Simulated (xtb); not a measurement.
# GFN1-xTB run of C3H5NO (acrylamide)

Aim: the vertical ionisation energy of C3H5NO (acrylamide) at GFN1-xTB, from 2 runs. 

The calculation is run with xtb 6.7.1 later snapshot.

14 further runs of the same task are left out: 14 set aside as unsound or not needed.

## 1. The molecule

C3H5NO: 10 atoms, total charge 0, spin state singlet. SMILES: `C=CC(N)=O`. The shape is that of a GFN2-xTB optimisation. This is one conformer, not always the lowest.

Bond lengths: C1–C2 1.324 Å, C2–C3 1.485 Å, C3–N4 1.358 Å, C3–O5 1.212 Å, C1–H6 1.077 Å, C1–H7 1.078 Å, C2–H8 1.081 Å, N4–H9 1.006 Å, N4–H10 1.004 Å. Some angles: C1–C2–C3 120.9°, C2–C3–N4 114.2°, C2–C3–O5 123.9°, N4–C3–O5 122.0°, C1–C2–H8 122.0°, C3–C2–H8 117.1°, C2–C1–H6 122.8°, C2–C1–H7 119.6°, C3–N4–H9 118.7°, C3–N4–H10 122.6°.

## 2. Energy and forces at GFN1-xTB

The input, xtb.inp:

```
$chrg 0
$spin 0
$end
```

The input, start.xyz:

```xyz
10

C     -0.555500    -0.299950     1.698560
C      0.219640     0.037100     0.679510
C     -0.276370    -0.051800    -0.717890
N      0.633940     0.318400    -1.655460
O     -1.390890    -0.423610    -1.017240
H     -0.227800    -0.246530     2.722610
H     -1.559820    -0.644410     1.512880
H      1.232740     0.386840     0.820890
H      0.368260     0.287150    -2.625390
H      1.555780     0.636810    -1.418480
```

The run is started by

```bash
$ xtb start.xyz --gfn1 -I xtb.inp --grad > start.out
```

Log:

```text
* xtb version 6.7.1
[...]
[WARNING] Please study the warnings concerning your input carefully
-1- prog_main_parseArguments: The use of '--gfn1' is discouraged, please use '--gfn 1' next time
########################################################################
[...]
          :  # basis functions                  30          :
[...]
          :  # electrons                        28          :
[...]
          :  Hamiltonian                  GFN1-xTB          :
[...]
          :  net charge                          0          :
          :  unpaired electrons                  0          :
[...]
   *** convergence criteria satisfied after 10 iterations ***
[...]
         ::                     SUMMARY                     ::
         :::::::::::::::::::::::::::::::::::::::::::::::::::::
         :: total energy             -16.919613176431 Eh    ::
         :: gradient norm              0.009770790756 Eh/a0 ::
         :: HOMO-LUMO gap              4.006996617679 eV    ::
         ::.................................................::
         :: SCC energy               -17.135299293766 Eh    ::
         :: -> electrostatic           0.072113945374 Eh    ::
         :: repulsion energy           0.218576565053 Eh    ::
         :: dispersion energy         -0.002890447718 Eh    ::
         :: halogen bond corr.         0.000000000000 Eh    ::
         :: add. restraining           0.000000000000 Eh    ::
         :: total charge              -0.000000000000 e     ::
         :::::::::::::::::::::::::::::::::::::::::::::::::::::
[...]
        14        2.0000           -0.4405036             -11.9867 (HOMO)
        15                         -0.2932492              -7.9797 (LUMO)
[...]
     #   Z sym  total        # sym  WBO       # sym  WBO       # sym  WBO
 ---------------------------------------------------------------------------
     1   6      3.989 --     2      1.944     6      0.981     7      0.974
     2   6      3.994 --     1      1.944     3      1.010     8      0.973
     3   6      3.898 --     5      1.639     4      1.207     2      1.010
     4   7      3.251 --     3      1.207    10      0.925     9      0.912
                             5      0.163
     5   8      1.929 --     3      1.639     4      0.163
     6   1      1.005 --     1      0.981
     7   1      1.007 --     1      0.974
     8   1      0.999 --     2      0.973
     9   1      0.948 --     4      0.912
    10   1      0.955 --     4      0.925
 ---------------------------------------------------------------------------
[...]
          | TOTAL ENERGY              -16.919613176431 Eh   |
          | GRADIENT NORM               0.009770790756 Eh/α |
          | HOMO-LUMO GAP               4.006996617679 eV   |
           -------------------------------------------------
[...]
```

Standard error:

```text
normal termination of xtb
```

Run time: 0.017 s. Hardware: 1 thread of Arm Neoverse V2, shared host.

## 3. The doublet cation

The input, input.inp:

```
$chrg 1
$spin 1
$end
```

The input, struc.xyz:

```xyz
10

C     -0.555500    -0.299950     1.698560
C      0.219640     0.037100     0.679510
C     -0.276370    -0.051800    -0.717890
N      0.633940     0.318400    -1.655460
O     -1.390890    -0.423610    -1.017240
H     -0.227800    -0.246530     2.722610
H     -1.559820    -0.644410     1.512880
H      1.232740     0.386840     0.820890
H      0.368260     0.287150    -2.625390
H      1.555780     0.636810    -1.418480
```

The run is started by

```bash
$ xtb struc.xyz --gfn1 --grad -I input.inp > run.log 2> xtb.err
```

Log (excerpt; [...] marks lines left out):

```text
* xtb version 6.7.1
[...]
[WARNING] Please study the warnings concerning your input carefully
-1- prog_main_parseArguments: The use of '--gfn1' is discouraged, please use '--gfn 1' next time
########################################################################
[...]
          :  # basis functions                  30          :
[...]
          :  # electrons                        27          :
[...]
          :  Hamiltonian                  GFN1-xTB          :
[...]
          :  net charge                          1          :
          :  unpaired electrons                  1          :
[...]
   *** convergence criteria satisfied after 17 iterations ***
[...]
         ::                     SUMMARY                     ::
         :::::::::::::::::::::::::::::::::::::::::::::::::::::
         :: total energy             -16.344902197932 Eh    ::
         :: gradient norm              0.040898130025 Eh/a0 ::
         :: HOMO-LUMO gap              4.340387515707 eV    ::
         ::.................................................::
         :: SCC energy               -16.560588315267 Eh    ::
         :: -> electrostatic           0.164787866013 Eh    ::
         :: repulsion energy           0.218576565053 Eh    ::
         :: dispersion energy         -0.002890447718 Eh    ::
         :: halogen bond corr.         0.000000000000 Eh    ::
         :: add. restraining           0.000000000000 Eh    ::
         :: total charge               1.000000000000 e     ::
         :::::::::::::::::::::::::::::::::::::::::::::::::::::
[...]
        14        1.3830           -0.7026166             -19.1192 (HOMO)
        15                         -0.5431103             -14.7788 (LUMO)
[...]
          | TOTAL ENERGY              -16.344902197932 Eh   |
          | GRADIENT NORM               0.040898130025 Eh/α |
          | HOMO-LUMO GAP               4.340387515707 eV   |
           -------------------------------------------------
[...]
```

Standard error:

```text
normal termination of xtb
```

Wall time 0.021 s (1 thread of Arm Neoverse V2, shared host).

## 4. Summary of results

Level: GFN1-xTB.

| quantity | value |
| --- | --- |
| singlet C3H5NO: total energy | -16.91961 Eh |
| singlet C3H5NO: dipole moment | 4.84 D |
| singlet C3H5NO: HOMO energy | -11.99 eV |
| singlet C3H5NO: LUMO energy | -7.98 eV |
| singlet C3H5NO: HOMO–LUMO gap | 4.01 eV |
| singlet C3H5NO: dispersion energy | -7.59 kJ/mol |
| singlet C3H5NO: largest force on an atom | 0.240 eV/Å |
| doublet cation: total energy | -16.34490 Eh |
| doublet cation: HOMO energy (partly filled) | -19.12 eV |
| doublet cation: LUMO energy | -14.78 eV |
| doublet cation: dispersion energy | -7.59 kJ/mol |
| doublet cation: largest force on an atom | 1.468 eV/Å |
| vertical ionisation energy (to the doublet cation) | 15.639 eV |

**Reading.** The vertical ionisation energy comes to 15.64 eV (1509 kJ/mol). No empirical shift is applied, and without it xTB methods put this difference several eV too high. Mulliken charges (singlet C3H5NO) run from -0.55 on O5 to +0.48 on C3.
